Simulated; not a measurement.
Input for the program: R-PBE/def2-TZVPPD on SO2 (SMILES O=S=O). Files ending in .json are basis or fitting sets from the Basis Set Exchange.

Input:
```yaml
crystal:
  periodic: [false, false, false]
  atoms:
    - {symbol: O, position_ang: [-1.17500436, -0.65455049, 3.17745050]}
    - {symbol: S, position_ang: [0.17728022, -0.17179924, 3.29820406]}
    - {symbol: O, position_ang: [0.37704918, 1.24950070, 3.42586536]}
basis:
  gaussian:
    orbitals: def2-TZVPPD.json
hamiltonian:
  xc: {name: PBE}
scf: {lower_state_search: off}
```

Q: Give the final energy of this run.

A: -548.4053 hartree.
